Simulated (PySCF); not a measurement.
Theory: core-valence-separated Tamm–Dancoff BHandHLYP/aug-pcX-1 (pcseg-1 on H, def2-SVPD on Cl) in PySCF, non-relativistic, gas phase, PBE0-D3(BJ)/def2-SVP geometry. BHandHLYP without relativity tends to put these K edges a few eV too low, so spacings mean more than positions.

Main lines of an unknown, eV (oscillator strength): C K: 284.6 (0.051), 284.8 (0.077), 285.1 (0.059), 285.7 (0.009), 285.9 (0.011); O K: 533.8 (0.015), 534.3 (0.013), 534.8 (0.010), 535.3 (0.014), 535.7 (0.006). Listed: the first five lines at most of each edge with a tenth or more of its strongest line's intensity; roots within 0.03 eV on the same or equivalent atoms are summed. Only the lowest roots were sought, and the top ones are left out.

Question: Which candidate gives them?
A. `CO/C(C)=C\Cl`
B. `ClC[C@H]1CCO1`
C. `Cl[C@@H]1CCOC1`
D. `C(C1COC1)Cl`

Answer: A. 

- `CO/C(C)=C\Cl`: C K: 284.6 (0.051), 284.8 (0.077), 285.1 (0.059), 285.7 (0.009), 285.9 (0.011); O K: 533.8 (0.015), 534.3 (0.013), 534.8 (0.010), 535.3 (0.014), 535.7 (0.006). First C line listed at 284.6 eV, hole on the vinylic C–Cl carbon (1s→π*); first O line listed at 533.8 eV, hole on the ether oxygen.
- `Cl[C@@H]1CCOC1`: C K: 284.9 (0.068), 285.8 (0.017), 286.0 (0.021), 286.9 (0.032), 286.9 (0.024); O K: 533.7 (0.005), 534.3 (0.031), 534.4 (0.012), 534.8 (0.003), 535.1 (0.014). First C line listed at 284.9 eV, hole on the sp3 C–Cl carbon; first O line listed at 533.7 eV, hole on the cyclic ether oxygen.
- `ClCC1COC1`: C K: 285.0 (0.068), 286.0 (0.019), 286.5 (0.042), 286.6 (0.014), 286.6 (0.046); O K: 532.9 (0.012), 533.5 (0.030), 534.0 (0.010), 534.9 (0.023). First C line listed at 285.0 eV, hole on the sp3 C–Cl carbon; first O line listed at 532.9 eV, hole on the cyclic ether oxygen.
- `ClC[C@H]1CCO1`: C K: 284.9 (0.068), 285.8 (0.015), 286.2 (0.024), 286.3 (0.013), 286.5 (0.044); O K: 533.0 (0.011), 533.6 (0.040), 534.1 (0.008), 534.7 (0.010), 534.9 (0.005). First C line listed at 284.9 eV, hole on the sp3 C–Cl carbon; first O line listed at 533.0 eV, hole on the cyclic ether oxygen.

One conformer each; other structures than these candidates weren't tested.

The values belong to the conformer `[CH3:1][O:2]/[C:3]([CH3:4])=[CH:5]\[Cl:6]`: C1–O2–C3–C4 -178°.

Time and hardware: 4 timed runs behind this (inputs of 13 atoms) took 16 to 61 s of wall time each, on one thread of Arm Neoverse V1 or Intel Xeon Platinum 8488C (where recorded). Some hosts were shared with other jobs, which can slow a run.
